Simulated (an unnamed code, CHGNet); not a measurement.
**How the equilibrium lattice constant a of chalcopyrite AgAlS2 moves with the method**

No measured value is used here.

| level (code) | value (Å) |
|---|---|
| CHGNet-r²SCAN | 5.784 |
| PBE (unnamed code) | 5.743 |
| PBE-D3(BJ) (unnamed code) | 5.680 |
| r²SCAN (unnamed code) | ___ |

Q: Complete the blanks.

A: 
- r²SCAN (unnamed code), value (Å): 5.730

Cutoffs differ between the levels. The unnamed code's density-functional and Hartree–Fock values are scalar-relativistic unless marked +SOC, with PAW data made under PBE.

Machine-learned potentials (CHGNet-r²SCAN) are trained on DFT data: a solid inside that data is no test of them.
